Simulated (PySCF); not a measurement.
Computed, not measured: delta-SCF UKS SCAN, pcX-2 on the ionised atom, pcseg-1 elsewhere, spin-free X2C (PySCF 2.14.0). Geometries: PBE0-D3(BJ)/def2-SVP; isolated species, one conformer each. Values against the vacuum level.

(1) Order these sites by rising C 1s binding energy.
A. C2 in `[S:1]=[c:2]1[cH:3][cH:4]1`
B. Carbon in `N[Si@@H]([SiH3])C[SiH3]`
C. Carbon in `O=C=[Se]`
D. C4 in `[CH3:1][C:2]#[C:3][C@:4]1([F:5])[CH2:6][CH2:7][O:8][CH2:9]1`
E. C2 in `[CH:1]#[C:2][C:3]([Br:4])=[C:5]=[O:6]`

Answers

(1) B (289.67 eV), E (291.36 eV), A (292.72 eV), D (293.50 eV), C (295.05 eV).

The highest is bonded to O (double bond) and Se (double bond), the lowest to 2 H and 2 Si; the range is 5.38 eV.

2 of these hole states are spin-contaminated (⟨S²⟩ up to 0.87, against 0.75; counted from 0.85) and less certain.

Timing: 5 timed runs behind this (inputs of 3 to 18 atoms) took 2.7 s to 5.1 min of wall time each (median 33 s), on one thread of Arm Neoverse V1 (where recorded). Some hosts were shared with other jobs, which can slow a run.
